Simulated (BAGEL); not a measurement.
# HF/STO-3G (density fitting with qzvpp-jkfit) run of CH5BS (BH2(SMe))

What is the energy change on altering one bond length of CH5BS (BH2(SMe)) at HF/STO-3G (density fitting with qzvpp-jkfit)? 

The results are computed with BAGEL 1.2.2.

2 further runs of the same task are left out: 1 that didn't finish, 1 set aside as unsound or not needed. Runs told in other sessions of the task aren't counted.

### 1 The molecule

The species is CH5BS (8 atoms), meant as a singlet with charge 0. As SMILES, `[H]B([H])SC`. The shape is that of a GFN2-xTB optimisation.

Bond lengths: B1–S4 1.743 Å, S4–C5 1.831 Å, B1–H2 1.168 Å, B1–H3 1.166 Å, C5–H6 1.084 Å, C5–H7 1.084 Å, C5–H8 1.086 Å. Angles: B1–S4–C5 104.6°, H2–B1–S4 120.5°, H3–B1–S4 116.7°, S4–C5–H6 110.1°, S4–C5–H7 107.5°, S4–C5–H8 108.6°, H2–B1–H3 122.8°, H6–C5–H7 110.4°, H6–C5–H8 110.4°, H7–C5–H8 109.8°.

### 2 The energy at HF/STO-3G (density fitting with qzvpp-jkfit)

hf.json

```json
{ "bagel": [

{
  "title": "molecule",
  "basis": "sto-3g",
  "df_basis": "qzvpp-jkfit",
  "angstrom": true,
  "geometry": [
    { "atom": "B", "xyz": [    0.504820,    1.076520,   -1.039970 ] },
    { "atom": "H", "xyz": [    1.392850,    1.121670,   -0.282150 ] },
    { "atom": "H", "xyz": [    0.461190,    1.736030,   -2.001130 ] },
    { "atom": "S", "xyz": [   -0.823740,   -0.020990,   -0.781410 ] },
    { "atom": "C", "xyz": [   -0.431520,   -0.855950,    0.800170 ] },
    { "atom": "H", "xyz": [    0.641880,   -0.891960,    0.946010 ] },
    { "atom": "H", "xyz": [   -0.840650,   -1.858890,    0.749880 ] },
    { "atom": "H", "xyz": [   -0.904820,   -0.306430,    1.608590 ] }
  ]
},
{
  "title": "hf"
},
{
  "title": "print",
  "file": "orbitals.molden",
  "orbitals": true
}

]}
```

Command:

```
$ BAGEL_NUM_THREADS=1 BAGEL hf.json > hf.out
```

The program printed:

```text
* using 1 threads per process

  ===============================================================
  ===============================================================

  *** Geometry ***

  { "atom" : "B", "xyz" : [      0.953972,      2.034328,     -1.965258 ] },
  { "atom" : "H", "xyz" : [      2.632105,      2.119649,     -0.533186 ] },
  { "atom" : "H", "xyz" : [      0.871523,      3.280621,     -3.781588 ] },
  { "atom" : "S", "xyz" : [     -1.556643,     -0.039665,     -1.476651 ] },
  { "atom" : "C", "xyz" : [     -0.815455,     -1.617511,      1.512102 ] },
  { "atom" : "H", "xyz" : [      1.212977,     -1.685560,      1.787700 ] },
  { "atom" : "H", "xyz" : [     -1.588598,     -3.512793,      1.417068 ] },
  { "atom" : "H", "xyz" : [     -1.709862,     -0.579069,      3.039795 ] },

  Number of auxiliary basis functions:      368

  Since a DF basis is specified, we compute 2- and 3-index integrals:
    o Being stored without compression. Storage requirement is 0.002 GB

  Number of basis functions:       24
  Number of electrons      :       32

    * METHOD: MOLECULE                             0.08

  *** RHF ***

  === Nuclear Repulsion ===
    94.6300015073

      * DIIS with orbital gradients will be used.

  === RHF iteration (sto-3g) ===
      0       -457.84315820          0.01295985           0.01
      1       -457.88129701          0.00375693           0.01
      2       -457.88445958          0.00096552           0.01
      3       -457.88474453          0.00012641           0.01
      4       -457.88475207          0.00004530           0.01
      5       -457.88475312          0.00001116           0.01
      6       -457.88475318          0.00000320           0.01
      7       -457.88475319          0.00000034           0.01
      8       -457.88475319          0.00000008           0.01
      9       -457.88475319          0.00000002           0.01
     10       -457.88475319          0.00000000           0.01
    * SCF iteration converged.

    * Permanent dipole moment:
           (   -0.019054,     0.245375,    -0.369936) a.u.

    * METHOD: HF                                   0.14

    * METHOD: PRINT                                0.00

  ===============================================================
```

Wall time 0.38 s (1 thread of Arm Neoverse V2, shared host); peak memory 0.086 GiB.

### 3 The distorted shape at the same level

input.json

```json
{ "bagel": [

{
  "title": "molecule",
  "basis": "sto-3g",
  "df_basis": "qzvpp-jkfit",
  "angstrom": true,
  "geometry": [
    { "atom": "B", "xyz": [       0.387162,       1.326990,      -1.514410 ] },
    { "atom": "H", "xyz": [       1.275192,       1.372140,      -0.756590 ] },
    { "atom": "H", "xyz": [       0.343532,       1.986500,      -2.475570 ] },
    { "atom": "S", "xyz": [      -0.941398,       0.229480,      -1.255850 ] },
    { "atom": "C", "xyz": [      -0.431520,      -0.855950,       0.800170 ] },
    { "atom": "H", "xyz": [       0.641880,      -0.891960,       0.946010 ] },
    { "atom": "H", "xyz": [      -0.840650,      -1.858890,       0.749880 ] },
    { "atom": "H", "xyz": [      -0.904820,      -0.306430,       1.608590 ] }
  ]
},

{ "title": "hf" },

{ "title": "print", "file": "orbitals.molden", "orbitals": true }

]}
```

Command:

```
$ BAGEL_NUM_THREADS=1 BAGEL input.json > input.out
```

The program printed:

```text
* using 1 threads per process

  ===============================================================
  ===============================================================

  *** Geometry ***

  { "atom" : "B", "xyz" : [      0.731630,      2.507648,     -2.861820 ] },
  { "atom" : "H", "xyz" : [      2.409764,      2.592969,     -1.429748 ] },
  { "atom" : "H", "xyz" : [      0.649181,      3.753941,     -4.678149 ] },
  { "atom" : "S", "xyz" : [     -1.778984,      0.433654,     -2.373213 ] },
  { "atom" : "C", "xyz" : [     -0.815455,     -1.617511,      1.512102 ] },
  { "atom" : "H", "xyz" : [      1.212977,     -1.685560,      1.787700 ] },
  { "atom" : "H", "xyz" : [     -1.588598,     -3.512793,      1.417068 ] },
  { "atom" : "H", "xyz" : [     -1.709862,     -0.579069,      3.039795 ] },

  Number of auxiliary basis functions:      368

  Since a DF basis is specified, we compute 2- and 3-index integrals:
    o Being stored without compression. Storage requirement is 0.002 GB

  Number of basis functions:       24
  Number of electrons      :       32

    * METHOD: MOLECULE                             0.08

  *** RHF ***

  === Nuclear Repulsion ===
    85.0119210432

      * DIIS with orbital gradients will be used.

  === RHF iteration (sto-3g) ===
      0       -457.71673768          0.01673191           0.01
      1       -457.76726962          0.00880201           0.01
      2       -457.78129148          0.00152032           0.01
      3       -457.78198627          0.00023977           0.01
      4       -457.78200537          0.00009900           0.01
      5       -457.78201073          0.00001811           0.01
      6       -457.78201090          0.00000550           0.01
      7       -457.78201092          0.00000133           0.01
      8       -457.78201092          0.00000025           0.01
      9       -457.78201092          0.00000008           0.01
     10       -457.78201092          0.00000002           0.01
     11       -457.78201092          0.00000001           0.01
    * SCF iteration converged.

    * Permanent dipole moment:
           (   -0.022887,     0.263599,    -0.407263) a.u.

    * METHOD: HF                                   0.15

    * METHOD: PRINT                                0.00

  ===============================================================
```

Run time: 0.38 s. Hardware: 1 thread of Arm Neoverse V2, shared host; peak memory 0.086 GiB.

### 4 Results

Level: HF/STO-3G (density fitting with qzvpp-jkfit).

| quantity | value |
| --- | --- |
| first shape: total energy | -457.88475 Eh |
| first shape: dipole moment | 1.13 D |
| first shape: HOMO energy | -7.93 eV |
| first shape: LUMO energy | 7.37 eV |
| first shape: HOMO–LUMO gap | 15.30 eV |
| distorted shape: total energy | -457.78201 Eh |
| distorted shape: dipole moment | 1.23 D |
| distorted shape: HOMO energy | -7.73 eV |
| distorted shape: LUMO energy | 5.36 eV |
| distorted shape: HOMO–LUMO gap | 13.09 eV |
| energy change with the S4–C5 bond stretched from 1.831 to 2.380 Å | 2.796 eV |

What this shows: With the S4–C5 bond stretched from 1.831 to 2.380 Å the energy rises by 2.80 eV (270 kJ/mol). The first shape isn't relaxed at this level, so the change isn't measured from a minimum. The minimal basis adds a large error of its own.
